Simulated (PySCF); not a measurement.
**How exact exchange moves a shielding**

Molecule: `C/C=C(/F)CF`, C4H6F2.

Geometry:
| atom | x (Å) | y (Å) | z (Å) |
| --- | --- | --- | --- |
| C1 | 1.626 | -0.559 | -0.348 |
| C2 | 0.591 | 0.500 | -0.540 |
| C3 | -0.688 | 0.487 | -0.172 |
| F4 | -1.463 | 1.555 | -0.434 |
| C5 | -1.532 | -0.534 | 0.526 |
| F6 | -0.863 | -1.684 | 0.826 |
| H7 | 2.017 | -0.898 | -1.321 |
| H8 | 2.486 | -0.155 | 0.212 |
| H9 | 1.240 | -1.430 | 0.192 |
| H10 | 0.901 | 1.420 | -1.049 |
| H11 | -2.396 | -0.774 | -0.121 |
| H12 | -1.929 | -0.091 | 1.457 |

GIAO shieldings (ppm, equivalent atoms averaged) in PySCF 2.14.0 with density-fitted response routines on the PBE0-D3(BJ)/def2-SVP geometry, basis pcSseg-2, gas phase, non-relativistic:

| functional | exact exchange (%) | σ(C3) | σ(C5) | σ(C1) | σ(F4) |
| --- | --- | --- | --- | --- | --- |
| BLYP | 0 | 8.4 | 86.3 | 164.6 | 283.4 |
| BP86 | 0 | 14.0 | 91.3 | 168.8 | 282.3 |
| PBE | 0 | 13.8 | 91.2 | 169.3 | 280.4 |
| B3LYP | 20 | 12.6 | 93.2 | 169.3 | 301.3 |
| PBE0 | 25 | 18.8 | 99.3 | 174.4 | 302.5 |
| mPW1PW91 | 25 | 18.0 | 98.7 | 173.6 | 303.1 |
| HF | 100 | 30.9 | 116.3 | 182.6 | 357.2 |

Question: Fit each shielding as a line in the percentage of exact exchange.

Answer: σ(C3) = 12.0 + 0.19 x (rms 2.3 ppm); σ(C5) = 90.1 + 0.27 x (rms 2.2 ppm); σ(C1) = 168.1 + 0.15 x (rms 2.0 ppm); σ(F4) = 283.3 + 0.75 x (rms 1.7 ppm). The functionals also differ in their semilocal parts, which the line can't hold; Hartree–Fock has no correlation at all.

Question: What does the line predict for BHandHLYP (50 %), and what does the run give?

Answer: σ(C3): 21.5 predicted, 18.9 computed; σ(C5): 103.6 predicted, 102.2 computed; σ(C1): 175.6 predicted, 174.9 computed; σ(F4): 320.8 predicted, 325.1 computed ppm.

Run times: 8 timed runs behind this (inputs of 12 atoms) took 29 to 70 s of wall time each (median 67 s), on one thread of Arm Neoverse V2. Of these: HF/pcSseg-2 NMR shielding, 29 s; B3LYP/pcSseg-2 NMR shielding, 49 s; PBE0/pcSseg-2 NMR shielding, 67 s; PBE/pcSseg-2 NMR shielding, 67 s; BLYP/pcSseg-2 NMR shielding, 70 s; BP86/pcSseg-2 NMR shielding, 70 s. This isn't a like-for-like benchmark. The hosts were shared, so the times are rough.
